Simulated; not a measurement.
# How the width of the whole s-p valence band of zinc-blende GaP moves with the method

No measured band width is given here.

```json
[
 {"level (code)": "LDA", "value (eV)": "12.52"},
 {"level (code)": "BLYP", "value (eV)": "12.47"},
 {"level (code)": "PBE", "value (eV)": "12.49"},
 {"level (code)": "PBEsol", "value (eV)": "12.52"},
 {"level (code)": "RPBE", "value (eV)": "12.46"},
 {"level (code)": "r²SCAN", "value (eV)": "___"},
 {"level (code)": "B3LYP (VWN-RPA form)", "value (eV)": "___"},
 {"level (code)": "HSE06", "value (eV)": "13.78"},
 {"level (code)": "PBE0", "value (eV)": "13.89"},
 {"level (code)": "r²SCAN0", "value (eV)": "___"}
]
```

**Question.** Complete the blanks.

**Answer.** 
- r²SCAN, value (eV): 13.03
- B3LYP (VWN-RPA form), value (eV): 13.59
- r²SCAN0, value (eV): 14.22

Widths are read from band energies on the run's k points.  Values are at the measured cell. Cutoffs and k meshes differ between the levels. The program's density-functional and Hartree–Fock values are scalar-relativistic unless marked +SOC, with PAW data made under PBE.
